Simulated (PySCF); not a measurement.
# SiO (SMILES O=[Si]) at NEVPT2(10,8)/STO-3G

Aim: the vertical ionisation energy of SiO at NEVPT2(10,8)/STO-3G, from 2 runs. Input form: a Python script.

The calculation is run with PySCF 2.14.0.

32 further runs of the same task are left out: 14 that didn't finish, 18 set aside as unsound or not needed.

### Step 1. Starting point

SiO: 2 atoms, total charge 0, spin state singlet. SMILES: `O=[Si]`. The shape is that of a PBE0-D4/def2-TZVP optimisation.

Bond lengths: O1–Si2 1.509 Å.

### Step 2. A single-point energy at NEVPT2(10,8)/STO-3G

File job.py:

```python
import numpy
from pyscf import gto, scf, mp, mcscf, mrpt

mol = gto.M(
    atom='O -0.640700 0.231500 -0.324000; Si 0.640700 -0.231500 0.324000',
    verbose=4,
    spin=0,
    max_memory=1860,
    basis='sto-3g',
)

mf = mol.RHF()
mf.conv_tol = 1e-10
mf.kernel()
if not mf.converged:
    mf = mf.newton().run(mf.mo_coeff, mf.mo_occ)

pt = mp.MP2(scf.addons.convert_to_uhf(mf)).run()
noons, natorbs = mcscf.addons.make_natural_orbitals(pt)
print('natural occupations', numpy.round(noons[:40], 4))
cas = mcscf.CASSCF(mf, 8, 10)
cas.fix_spin_(ss=0.0)
cas.natorb = True
cas.kernel(natorbs)
e_pt2 = mrpt.NEVPT(cas).kernel()
e_final = cas.e_tot + e_pt2
print('E(%s) = %.9f' % ('NEVPT2', e_final))
```

Launch:

```console
OMP_NUM_THREADS=1 python job.py
```

The program printed:

```text
PySCF version 2.14.0

[INPUT] num. atoms = 2
[INPUT] num. electrons = 22
[INPUT] charge = 0
[INPUT] spin (= nelec alpha-beta = 2S) = 0
[INPUT] symmetry False subgroup None
[INPUT] Mole.unit = angstrom
[INPUT] Symbol           X                Y                Z      unit          X                Y                Z       unit  Magmom
[INPUT]  1 O     -0.640700000000   0.231500000000  -0.324000000000 AA   -1.210747528009   0.437471597837  -0.612271264359 Bohr   0.0
[INPUT]  2 Si     0.640700000000  -0.231500000000   0.324000000000 AA    1.210747528009  -0.437471597837   0.612271264359 Bohr   0.0

nuclear repulsion = 39.2833323697854
number of shells = 8
number of NR pGTOs = 42
number of NR cGTOs = 14
basis = sto-3g
ecp = {}

******** <class 'pyscf.scf.hf.RHF'> ********
method = RHF
initial guess = minao
damping factor = 0
level_shift factor = 0
DIIS = <class 'pyscf.scf.diis.CDIIS'>
diis_start_cycle = 1
diis_space = 8
diis_damp = 0
SCF conv_tol = 1e-10
SCF conv_tol_grad = None
SCF max_cycles = 50
direct_scf = True
direct_scf_tol = 1e-13
Set gradient conv threshold to 1e-05
Initial guess from minao.
init E= -359.071156991951
  HOMO = -0.291045942448781  LUMO = 0.114558994769462  gap/eV = 11.03707
cycle= 1 E= -359.184734737854  delta_E= -0.114  |g|= 0.66  |ddm|=    2
  HOMO = -0.0846413702561566  LUMO = 0.324707341164171  gap/eV = 11.13895
cycle= 2 E= -358.950241335564  delta_E= 0.234  |g|= 1.27  |ddm|= 2.25
  HOMO = -0.26013559134829  LUMO = 0.282075654108768  gap/eV = 14.75432
cycle= 3 E= -359.39673778797  delta_E= -0.446  |g|= 0.0736  |ddm|= 1.18
  HOMO = -0.282514508678162  LUMO = 0.294633709972995  gap/eV = 15.70500
cycle= 4 E= -359.398453912742  delta_E= -0.00172  |g|= 0.00276  |ddm|= 0.0865
  HOMO = -0.28188211503165  LUMO = 0.292986885025929  gap/eV = 15.64298
cycle= 5 E= -359.398457992435  delta_E= -4.08e-06  |g|= 0.000411  |ddm|= 0.00651
  HOMO = -0.281901979750919  LUMO = 0.293032566297079  gap/eV = 15.64477
cycle= 6 E= -359.398458126728  delta_E= -1.34e-07  |g|= 0.000357  |ddm|= 0.00124
  HOMO = -0.281977319024192  LUMO = 0.293058723632772  gap/eV = 15.64753
cycle= 7 E= -359.398458182566  delta_E= -5.58e-08  |g|= 6.1e-05  |ddm|= 0.000799
  HOMO = -0.281988666310783  LUMO = 0.29306593279327  gap/eV = 15.64803
cycle= 8 E= -359.398458184005  delta_E= -1.44e-09  |g|= 1.18e-05  |ddm|= 0.000119
  HOMO = -0.28199116970957  LUMO = 0.293067596543597  gap/eV = 15.64815
cycle= 9 E= -359.398458184056  delta_E= -5.13e-11  |g|= 1.29e-07  |ddm|= 2.45e-05
  HOMO = -0.281991135889795  LUMO = 0.29306757508175  gap/eV = 15.64814
Extra cycle  E= -359.398458184056  delta_E= -1.71e-13  |g|= 1.14e-07  |ddm|= 2.92e-07
converged SCF energy = -359.398458184056

******** <class 'pyscf.mp.ump2.UMP2'> ********
nocc = (np.int64(11), np.int64(11)), nmo = (14, 14)
E(UMP2) = -359.543700251162  E_corr = -0.145242067105951
E(SCS-UMP2) = -359.538117018433  E_corr = -0.139658834376491
E_corr(same-spin) = -0.0399595917122878
E_corr(oppo-spin) = -0.105282475393663
natural occupations [2.     2.     2.     1.9999 1.9998 1.9998 1.9984 1.9883 1.9621 1.9239
 1.9239 0.0828 0.0828 0.0383]

******** <class 'pyscf.mcscf.mc1step.CASSCF'> ********
CAS (5e+5e, 8o), ncore = 6, nvir = 0
max_cycle_macro = 50
max_cycle_micro = 4
conv_tol = 1e-07
conv_tol_grad = None
orbital rotation max_stepsize = 0.02
orbital rotation threshold for CI restart = 0.01
augmented hessian ah_max_cycle = 30
augmented hessian ah_conv_tol = 1e-12
augmented hessian ah_linear dependence = 1e-14
augmented hessian ah_level shift = 1e-08
augmented hessian ah_start_tol = 2.5
augmented hessian ah_start_cycle = 3
augmented hessian ah_grad_trust_region = 3
kf_trust_region = 3
kf_interval = 4
ci_response_space = 4
ci_grad_trust_region = 3
with_dep4 0
natorb = True
canonicalization = True
sorting_mo_energy = False
ao2mo_level = 2
internal_rotation = False
******** <class 'pyscf.fci.addons.SpinPenaltyFCISolver'> ********
max. cycles = 50
conv_tol = 1e-08
davidson only = True
linear dependence = 1e-12
level shift = 0.001
max iter space = 12
nroots = 1
pspace_size = 400
spin = None
CASCI E = -359.545947131080  S^2 = 0.0000000
Set conv_tol_grad to 0.000316228
macro iter   1 ( 10 JK    3 micro), CASSCF E = -359.546023567919  dE = -7.64368386e-05  S^2 = 0.0000000
               |grad[o]|=0.0172  |grad[c]|=0.000369  |ddm|=0.000663  |maxRot[o]|=0.0093
macro iter   2 (  4 JK    1 micro), CASSCF E = -359.546023843081  dE = -2.75161710e-07  S^2 = 0.0000000
               |grad[o]|=0.00016  |grad[c]|=7.76e-05  |ddm|=1.75e-05  |maxRot[o]|=0.00243
macro iter   3 (  1 JK    1 micro), CASSCF E = -359.546023843097  dE = -1.64277481e-11  S^2 = 0.0000000
               |grad[o]|=1.98e-05  |grad[c]|=8.05e-06  |ddm|=    0  |maxRot[o]|=    0
1-step CASSCF converged in   3 macro ( 15 JK   5 micro) steps
CASSCF canonicalization
Natural occ [1.99831158 1.97945216 1.95999185 1.91121131 1.91121131 0.10208773
 0.10208773 0.03564632]
Natural orbital (expansion on meta-Lowdin AOs) in CAS space
               #1        #2        #3        #4        #5
0 O 1s          -0.02260  -0.00056   0.00213   0.00000   0.00000
0 O 2s          -0.93517  -0.00580  -0.17835   0.00000   0.00000
0 O 2px          0.20854   0.56904  -0.45123   0.20122   0.40218
0 O 2py         -0.07535  -0.20561   0.16304   0.80812   0.06603
0 O 2pz          0.10546   0.28776  -0.22819   0.17950  -0.74811
1 Si 1s          0.00052   0.00030   0.00018  -0.00000  -0.00000
1 Si 2s         -0.00843   0.00878   0.01467   0.00000   0.00000
1 Si 3s         -0.21019   0.73348   0.57504   0.00000   0.00000
1 Si 2px         0.00739   0.02029  -0.01984  -0.00400  -0.00799
1 Si 2py        -0.00267  -0.00733   0.00717  -0.01605  -0.00131
1 Si 2pz         0.00374   0.01026  -0.01003  -0.00356   0.01485
1 Si 3px         0.12111  -0.09476   0.50568   0.12362   0.24708
1 Si 3py        -0.04376   0.03424  -0.18271   0.49648   0.04057
1 Si 3pz         0.06125  -0.04792   0.25572   0.11028  -0.45961
               #6        #7        #8
0 O 1s           0.00000  -0.00000  -0.00580
0 O 2s           0.00000   0.00000   0.30517
0 O 2px          0.20644  -0.18381   0.38731
0 O 2py         -0.09023  -0.49013  -0.13994
0 O 2pz         -0.47269   0.01328   0.19586
1 Si 1s          0.00000   0.00000  -0.00058
1 Si 2s          0.00000  -0.00000   0.00176
1 Si 3s          0.00000  -0.00000  -0.29461
1 Si 2px         0.00680  -0.00605  -0.01475
1 Si 2py        -0.00297  -0.01614   0.00533
1 Si 2pz        -0.01557   0.00044  -0.00746
1 Si 3px        -0.33580   0.29900   0.66431
1 Si 3py         0.14677   0.79727  -0.24003
1 Si 3pz         0.76890  -0.02160   0.33594
<CAS-nat-orb|mo-hf>  7      7       -0.90024616
<CAS-nat-orb|mo-hf>  8      8        0.92632480
<CAS-nat-orb|mo-hf>  9      11       0.95434254
<CAS-nat-orb|mo-hf>  10     9        0.47545867
<CAS-nat-orb|mo-hf>  10     10       0.87909902
<CAS-nat-orb|mo-hf>  11     9       -0.87909902
<CAS-nat-orb|mo-hf>  11     10       0.47545867
<CAS-nat-orb|mo-hf>  12     12       0.96486249
<CAS-nat-orb|mo-hf>  13     13       0.96486249
<CAS-nat-orb|mo-hf>  14     14       0.99925572
CASSCF energy = -359.546023843097
CASCI E = -359.546023843097  E(CI) = -27.5465896411191  S^2 = 0.0000000

******** <class 'pyscf.mrpt.nevpt2.NEVPT'> ********
NEVPT2 (5e+5e, 8o), ncore = 6, nvir = 0
root = 0
Natural occ [1.99831158 1.97945216 1.95999185 1.91121131 1.91121131 0.10208773
 0.10208773 0.03564632]
Natural orbital (expansion on meta-Lowdin AOs) in CAS space
               #1        #2        #3        #4        #5
0 O 1s          -0.02260  -0.00056   0.00213   0.00000   0.00000
0 O 2s          -0.93517  -0.00580  -0.17835   0.00000   0.00000
0 O 2px          0.20854   0.56904  -0.45123   0.25620   0.36959
0 O 2py         -0.07535  -0.20561   0.16304   0.80932  -0.04920
0 O 2pz          0.10546   0.28776  -0.22819   0.07164  -0.76600
1 Si 1s          0.00052   0.00030   0.00018  -0.00000  -0.00000
1 Si 2s         -0.00843   0.00878   0.01467   0.00000   0.00000
1 Si 3s         -0.21019   0.73348   0.57504  -0.00000   0.00000
1 Si 2px         0.00739   0.02029  -0.01984  -0.00509  -0.00734
1 Si 2py        -0.00267  -0.00733   0.00717  -0.01607   0.00098
1 Si 2pz         0.00374   0.01026  -0.01003  -0.00142   0.01521
1 Si 3px         0.12111  -0.09476   0.50568   0.15740   0.22706
1 Si 3py        -0.04376   0.03424  -0.18271   0.49722  -0.03022
1 Si 3pz         0.06125  -0.04792   0.25572   0.04401  -0.47060
               #6        #7        #8
0 O 1s           0.00000  -0.00000  -0.00580
0 O 2s           0.00000  -0.00000   0.30517
0 O 2px          0.03972  -0.27354   0.38731
0 O 2py         -0.38448  -0.31709  -0.13994
0 O 2pz         -0.35326   0.31436   0.19586
1 Si 1s          0.00000   0.00000  -0.00058
1 Si 2s          0.00000  -0.00000   0.00176
1 Si 3s         -0.00000  -0.00000  -0.29461
1 Si 2px         0.00131  -0.00901  -0.01475
1 Si 2py        -0.01266  -0.01044   0.00533
1 Si 2pz        -0.01164   0.01035  -0.00746
1 Si 3px        -0.06461   0.44496   0.66431
1 Si 3py         0.62541   0.51579  -0.24003
1 Si 3pz         0.57462  -0.51135   0.33594
<CAS-nat-orb|mo-hf>  7      7       -0.90024616
<CAS-nat-orb|mo-hf>  8      8        0.92632480
<CAS-nat-orb|mo-hf>  9      11       0.95434254
<CAS-nat-orb|mo-hf>  10     10       0.93762274
<CAS-nat-orb|mo-hf>  11     9       -0.93762274
<CAS-nat-orb|mo-hf>  12     12       0.57066839
<CAS-nat-orb|mo-hf>  12     13       0.82056494
<CAS-nat-orb|mo-hf>  13     12      -0.82056494
<CAS-nat-orb|mo-hf>  13     13       0.57066839
<CAS-nat-orb|mo-hf>  14     14       0.99925572
Sr    (-1)',   E = -0.00000000000000
Si    (+1)',   E = -0.00013050275445
Sijrs (0)  ,   E = 0.00000000000000
Sijr  (+1) ,   E = -0.00000000000000
Srsi  (-1) ,   E = -0.00000000000000
Srs   (-2) ,   E = 0.00000000000000
Sij   (+2) ,   E = -0.00164396911412
Sir   (0)' ,   E = -0.00000000000000
Nevpt2 Energy = -0.001774471868570
E(NEVPT2) = -359.547798315
```

Run time: 2 s. Hardware: 1 thread of Arm Neoverse V1, shared host; peak memory 0.13 GiB.

(Continued in part 2 of 2.)
